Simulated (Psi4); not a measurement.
**doublet C2H3FO+: UDSD-PBEP86/6-311+G(d,p)**

We compute the energy of doublet C2H3FO+. 

Program for the calculation: Psi4 1.11.

### 1 The molecule

The species is C2H3FO+ (7 atoms), typed as a doublet with charge +1. As SMILES of the parent species, `CO[C]F`. The shape is that of a GFN2-xTB optimisation. That shape belongs to the parent species and isn't relaxed for this state.

Bond lengths: C1–O2 1.448 Å, O2–C3 1.308 Å, C3–F4 1.353 Å, C1–H5 1.091 Å, C1–H6 1.087 Å, C1–H7 1.092 Å. Angles: C1–O2–C3 119.3°, O2–C3–F4 121.9°, O2–C1–H5 110.2°, O2–C1–H6 105.6°, O2–C1–H7 110.1°, H5–C1–H6 110.8°, H5–C1–H7 109.9°, H6–C1–H7 110.1°.

### 2 The energy at UDSD-PBEP86/6-311+G(d,p)

The input, input.inp:

```
memory 1600 MB

molecule {
  1 2
  C      0.341450     0.713210     0.251280
  O     -0.683500     0.051270    -0.529040
  C     -0.503330    -1.189390    -0.901810
  F     -0.894920    -2.231840    -0.132730
  H      0.561860     0.136950     1.150870
  H     -0.069260     1.686810     0.506780
  H      1.247700     0.832980    -0.345340
  symmetry c1
}

set basis 6-311+G**
set reference uks
set puream true
set e_convergence 1e-09
set d_convergence 1e-08
set scf_type pk
set dft_radial_points 99
set dft_spherical_points 590
set num_frozen_docc 4
set maxiter 200

e_tot, wfn = energy("dsd-pbep86", return_wfn=True)
```

Run with:

```sh
$ psi4 input.inp input.out -n 1
```

input.out:

```text
Psi4 1.11 release

  Memory set to   1.490 GiB by Python driver.

   => Loading Basis Set <=

    Name: 6-311+G**
    Role: ORBITAL
    Keyword: BASIS

         ---------------------------------------------------------
                                   SCF
                              UKS Reference
                        1 Threads,   1525 MiB Core
         ---------------------------------------------------------

  ==> Geometry <==

    Molecular point group: c1
    Full point group: C1

    Geometry (in Angstrom), charge = 1, multiplicity = 2:

       Center              X                  Y                   Z               Mass
    ------------   -----------------  -----------------  -----------------  -----------------
         C            0.794927451698     1.432659776339     0.532935790363    12.000000000000
         O           -0.230022548302     0.770719776339    -0.247384209637    15.994914619570
         C           -0.049852548302    -0.469940223661    -0.620154209637    12.000000000000
         F           -0.441442548302    -1.512390223661     0.148925790363    18.998403162730
         H            1.015337451698     0.856399776339     1.432525790363     1.007825032230
         H            0.384217451698     2.406259776339     0.788435790363     1.007825032230
         H            1.701177451698     1.552429776339    -0.063684209637     1.007825032230

  Running in c1 symmetry.

  Rotational constants: A =      0.96034  B =      0.16120  C =      0.14902 [cm^-1]
  Rotational constants: A =  28790.39882  B =   4832.62500  C =   4467.37600 [MHz]
  Nuclear repulsion =  114.430360447109976

  Charge       = 1
  Multiplicity = 2
  Electrons    = 31
  Nalpha       = 16
  Nbeta        = 15

  ==> Algorithm <==

  SCF Algorithm Type is PK.
  DIIS enabled.
  MOM disabled.
  Fractional occupation disabled.
  Guess Type is SAD.
  Energy threshold   = 1.00e-09
  Density threshold  = 1.00e-08
  Integral threshold = 1.00e-12

  ==> Primary Basis <==

  Basis Set: 6-311+G**
    Blend: 6-311+G**
    Number of shells: 52
    Number of basis functions: 106
    Number of Cartesian functions: 110
    Spherical Harmonics?: true
    Max angular momentum: 2

  ==> DFT Potential <==

   => LibXC <=

    Version 7.1.2

   => Composite Functional: DSD-PBEP86 <=

    DSD-PBEP86 SCS Double Hybrid XC Functional (not dispersion corrected)

    Deriv               =              1
    GGA                 =           TRUE
    Meta                =          FALSE

    Exchange Hybrid     =           TRUE
    MP2 Hybrid          =           TRUE

   => Exchange Functionals <=

    0.2800     XC_GGA_X_PBE

   => Exact (HF) Exchange <=

    0.7200               HF

   => Correlation Functionals <=

    0.4400     XC_GGA_C_P86

   => MP2 Correlation <=

    MP2 SCS Hybrid      =           TRUE
    MP2 OS Alpha        =       0.510000
    MP2 SS Alpha        =       0.360000

   => LibXC Density Thresholds  <==

    XC_GGA_C_P86:  1.00E-15
    XC_GGA_X_PBE:  1.00E-15

   => Molecular Quadrature <=

    Radial Scheme          =       TREUTLER
    Pruning Scheme         =           NONE
    Nuclear Scheme         =       TREUTLER

    Blocking Scheme        =         OCTREE
    BS radius alpha        =              1
    Pruning alpha          =              1
    Radial Points          =             99
    Spherical Points       =            590
    Total Points           =         393804
    Total Blocks           =           2850
    Max Points             =            256
    Max Functions          =            106
    Weights Tolerance      =       1.00E-15

  ==> Integral Setup <==

  Using in-core PK algorithm.
   Calculation information:
      Number of atoms:                   7
      Number of AO shells:              52
      Number of primitives:             94
      Number of atomic orbitals:       110
      Number of basis functions:       106

      Integral cutoff                 1.00e-12
      Number of threads:                 1

  Performing in-core PK
  Using 32165912 doubles for integral storage.
  We computed 870504 shell quartets total.
  Whereas there are 950131 unique shell quartets.

  ==> DiskJK: Disk-Based J/K Matrices <==

    J tasked:                  Yes
    K tasked:                  Yes
    wK tasked:                  No
    Memory [MiB]:              963
    Schwarz Cutoff:          1E-12

  Cached 16.7% of DFT collocation blocks in 0.161 [GiB].

  Minimum eigenvalue in the overlap matrix is 1.1639915580E-03.
  Reciprocal condition number of the overlap matrix is 1.4295536325E-04.
    Using symmetric orthogonalization.

  ==> Pre-Iterations <==

  SCF Guess: Superposition of Atomic Densities via on-the-fly atomic UHF (no occupation information).

   -------------------------
    Irrep   Nso     Nmo
   -------------------------
     A        106     106
   -------------------------
    Total     106     106
   -------------------------

  ==> Iterations <==

                        Total Energy        Delta E     RMS |[F,P]|

   @UKS iter SAD:  -251.42099525835016   -2.51421e+02   0.00000e+00
   @UKS iter   1:  -251.76002740749189   -3.39032e-01   4.80907e-03 ADIIS/DIIS
   @UKS iter   2:  -251.79522552144562   -3.51981e-02   4.73482e-03 ADIIS/DIIS
   @UKS iter   3:  -251.88962948043880   -9.44040e-02   8.35108e-04 ADIIS/DIIS
   @UKS iter   4:  -251.89267162509239   -3.04214e-03   2.70546e-04 ADIIS/DIIS
   @UKS iter   5:  -251.89316489774581   -4.93273e-04   1.03160e-04 ADIIS/DIIS
   @UKS iter   6:  -251.89322860367486   -6.37059e-05   4.38841e-05 DIIS
   @UKS iter   7:  -251.89324443454376   -1.58309e-05   1.26311e-05 DIIS
   @UKS iter   8:  -251.89324666644126   -2.23190e-06   4.75830e-06 DIIS
   @UKS iter   9:  -251.89324721146468   -5.45023e-07   2.24506e-06 DIIS
   @UKS iter  10:  -251.89324738577213   -1.74307e-07   1.00954e-06 DIIS
   @UKS iter  11:  -251.89324743196960   -4.61975e-08   4.65744e-07 DIIS
   @UKS iter  12:  -251.89324744355463   -1.15850e-08   2.26463e-07 DIIS
   @UKS iter  13:  -251.89324744683645   -3.28183e-09   9.55151e-08 DIIS
   @UKS iter  14:  -251.89324744737209   -5.35636e-10   5.30065e-08 DIIS
   @UKS iter  15:  -251.89324744743573   -6.36362e-11   2.34035e-08 DIIS
   @UKS iter  16:  -251.89324744745403   -1.83036e-11   9.40020e-09 DIIS
  Energy and wave function converged.

  ==> Post-Iterations <==

   Electrons on quadrature grid:
      Nalpha   =   16.0000001080 ; deviation = 1.080e-07
      Nbeta    =   15.0000000976 ; deviation = 9.756e-08
      Ntotal   =   31.0000002055 ; deviation = 2.055e-07

   @Spin Contamination Metric:   1.033862589E-02
   @S^2 Expected:                7.500000000E-01
   @S^2 Observed:                7.603386259E-01
   @S   Expected:                5.000000000E-01
   @S   Observed:                5.000000000E-01

    Orbital Energies [Eh]
    ---------------------

    Alpha Occupied:

       1A    -26.102293     2A    -20.454770     3A    -11.442815
       4A    -11.166266     5A     -1.836688     6A     -1.658120
       7A     -1.204462     8A     -1.092785     9A     -0.986001
      10A     -0.977031    11A     -0.937473    12A     -0.869992
      13A     -0.858574    14A     -0.784769    15A     -0.742336
      16A     -0.705381

    Alpha Virtual:

      17A     -0.310299    18A     -0.116356    19A     -0.089303
      20A     -0.084284    21A     -0.075213    22A     -0.063346
      23A     -0.039645    24A     -0.035079    25A      0.002188
      26A      0.009913    27A      0.033409    28A      0.044695
      29A      0.053832    30A      0.080817    31A      0.094990
      32A      0.117483    33A      0.137633    34A      0.149010
      35A      0.165650    36A      0.167829    37A      0.193509
      38A      0.206543    39A      0.269562    40A      0.297366
      41A      0.317927    42A      0.376339    43A      0.389383
      44A      0.461466    45A      0.496079    46A      0.520446
      47A      0.536414    48A      0.584933    49A      0.671146
      50A      0.807282    51A      0.845394    52A      0.882937
      53A      0.955684    54A      1.007284    55A      1.069840
      56A      1.142043    57A      1.171750    58A      1.218463
      59A      1.287898    60A      1.299163    61A      1.328239
      62A      1.373648    63A      1.433993    64A      1.464089
      65A      1.473272    66A      1.550356    67A      1.596138
      68A      1.641156    69A      1.683242    70A      1.721503
      71A      1.796146    72A      1.919832    73A      2.055776
      74A      2.105222    75A      2.396961    76A      2.454726
      77A      2.465574    78A      2.485493    79A      2.510972
      80A      2.549241    81A      2.616073    82A      2.756333
      83A      2.893270    84A      2.904312    85A      2.946378
      86A      3.144014    87A      3.187429    88A      3.652409
      89A      3.732070    90A      3.735945    91A      3.785088
      92A      3.846274    93A      3.907997    94A      3.959431
      95A      3.992743    96A      4.683505    97A      5.027053
      98A      5.283300    99A      5.656664   100A      6.377139
     101A      6.403855   102A      6.693974   103A     23.890207
     104A     24.397913   105A     50.611260   106A     67.689473

    Beta Occupied:

       1A    -26.095172     2A    -20.446022     3A    -11.418757
       4A    -11.166486     5A     -1.814857     6A     -1.634428
       7A     -1.187040     8A     -1.056002     9A     -0.958833
      10A     -0.931499    11A     -0.922032    12A     -0.856934
      13A     -0.845711    14A     -0.743715    15A     -0.714862

    Beta Virtual:

      16A     -0.330618    17A     -0.267987    18A     -0.104884
      19A     -0.085628    20A     -0.078630    21A     -0.069298
      22A     -0.058794    23A     -0.035240    24A     -0.032756
      25A      0.007728    26A      0.014259    27A      0.034884
      28A      0.051331    29A      0.068513    30A      0.085725
      31A      0.099579    32A      0.119961    33A      0.148358
      34A      0.152322    35A      0.169208    36A      0.188462
      37A      0.197058    38A      0.208674    39A      0.273505
      40A      0.299763    41A      0.321062    42A      0.392658
      43A      0.425771    44A      0.471017    45A      0.499049
      46A      0.521666    47A      0.542140    48A      0.587299
      49A      0.686083    50A      0.815704    51A      0.851666
      52A      0.892484    53A      0.964765    54A      1.027391
      55A      1.097685    56A      1.155919    57A      1.205609
      58A      1.233174    59A      1.296592    60A      1.318192
      61A      1.335225    62A      1.374794    63A      1.445635
      64A      1.465361    65A      1.478672    66A      1.559516
      67A      1.607630    68A      1.653261    69A      1.696249
      70A      1.741845    71A      1.808401    72A      1.921007
      73A      2.057550    74A      2.106438    75A      2.397881
      76A      2.457031    77A      2.468519    78A      2.488065
      79A      2.520998    80A      2.559197    81A      2.662666
      82A      2.761048    83A      2.898697    84A      2.919475
      85A      2.957866    86A      3.167781    87A      3.195148
      88A      3.667239    89A      3.738238    90A      3.742038
      91A      3.786369    92A      3.850129    93A      3.916967
      94A      3.969487    95A      4.012678    96A      4.699200
      97A      5.049296    98A      5.290110    99A      5.667264
     100A      6.379473   101A      6.416466   102A      6.708994
     103A     23.911884   104A     24.397746   105A     50.617075
     106A     67.694022

    Final Occupation by Irrep:
              A
    DOCC [    15 ]
    SOCC [     1 ]
    NA   [    16 ]
    NB   [    15 ]

  @UKS Final Energy:  -251.89324744745403

   => Energetics <=

    Nuclear Repulsion Energy =            114.4303604471099760
    One-Electron Energy =                -563.8246470487254101
    Two-Electron Energy =                 206.1882791832024395
    DFT Exchange-Correlation Energy =      -8.6872400290410621
    Empirical Dispersion Energy =           0.0000000000000000
    VV10 Nonlocal Energy =                  0.0000000000000000
    Total Energy =                       -251.8932474474540300

  UHF NO Occupations:
  HONO-2 :   14  A 1.9987664
  HONO-1 :   15  A 1.9969116
  HONO-0 :   16  A 1.0000000
  LUNO+0 :   17  A 0.0030884
  LUNO+1 :   18  A 0.0012336
  LUNO+2 :   19  A 0.0006723
  LUNO+3 :   20  A 0.0000804

Computation Completed

Properties will be evaluated at   0.000000,   0.000000,   0.000000 [a0]

Properties computed using the SCF density matrix

 Multipole Moments:

 ------------------------------------------------------------------------------------
     Multipole            Electronic (a.u.)      Nuclear  (a.u.)        Total (a.u.)
 ------------------------------------------------------------------------------------

 L = 1.  Multiply by 2.5417464519 to convert [e a0] to [Debye]
 Dipole X            :         -2.5479225            3.3221734            0.7742509
 Dipole Y            :         -5.3264753            5.9444224            0.6179470
 Dipole Z            :         -2.0001694            1.8807032           -0.1194661
 Magnitude           :                                                    0.9977951

 ------------------------------------------------------------------------------------

	total time  =         37 seconds =       0.62 minutes

   => Loading Basis Set <=

    Name: (6-311+G** AUX)
    Role: RIFIT
    Keyword: DF_BASIS_MP2

	 --------------------------------------------------------
	                          DF-MP2
	      2nd-Order Density-Fitted Moller-Plesset Theory
	              UMP2 Wavefunction,   1 Threads

	 --------------------------------------------------------

	 --------------------------------------------------------
	                 NBF =   106, NAUX =   514
	 --------------------------------------------------------
	   CLASS    FOCC     OCC    AOCC    AVIR     VIR    FVIR
	   ALPHA       4      16      12      90      90       0
	    BETA       4      15      11      91      91       0
	 --------------------------------------------------------

	-----------------------------------------------------------
	 ==================> DF-MP2 Energies <====================
	-----------------------------------------------------------
	 Reference Energy          =    -251.8932474474540300 [Eh]
	 Singles Energy            =      -0.0000000000000000 [Eh]
	 Same-Spin Energy          =      -0.1954088159266645 [Eh]
	 Opposite-Spin Energy      =      -0.5472539414423508 [Eh]
	 Correlation Energy        =      -0.7426627573690153 [Eh]
	 Total Energy              =    -252.6359102048230341 [Eh]
	-----------------------------------------------------------
	 ================> DF-SCS-MP2 Energies <==================
	-----------------------------------------------------------
	 SCS Same-Spin Scale       =       0.3600000000000000 [-]
	 SCS Opposite-Spin Scale   =       0.5100000000000000 [-]
	 SCS Same-Spin Energy      =      -0.0703471737335992 [Eh]
	 SCS Opposite-Spin Energy  =      -0.2790995101355989 [Eh]
	 SCS Correlation Energy    =      -0.7218410017063758 [Eh]
	 SCS Total Energy          =    -252.6150884491603961 [Eh]
	-----------------------------------------------------------

    DSD-PBEP86 Energy Summary
    -------------------------
    DFT Reference Energy                  =  -251.8932474474540300
    Scaled MP2 Correlation                =    -0.3494466838691981
    @Final double-hybrid DFT total energy =  -252.2426941313232192

	total time  =          0 seconds =       0.00 minutes

    Psi4 run time: 0:00:36.99
```

It took 38 s on 1 thread of Intel Xeon Platinum 8375C at 2.90GHz (Ice Lake), shared host; peak memory 0.64 GiB.

### 3 Summary of results

At UDSD-PBEP86/6-311+G**, 4 core orbitals frozen:

```
                                                quantity          value
                                            total energy  -252.24269 Eh
HOMO energy (SCF part's orbitals) (highest over α and β)      -19.19 eV
 LUMO energy (SCF part's orbitals) (lowest over α and β)       -9.00 eV
                                                    ⟨S²⟩          0.760
```
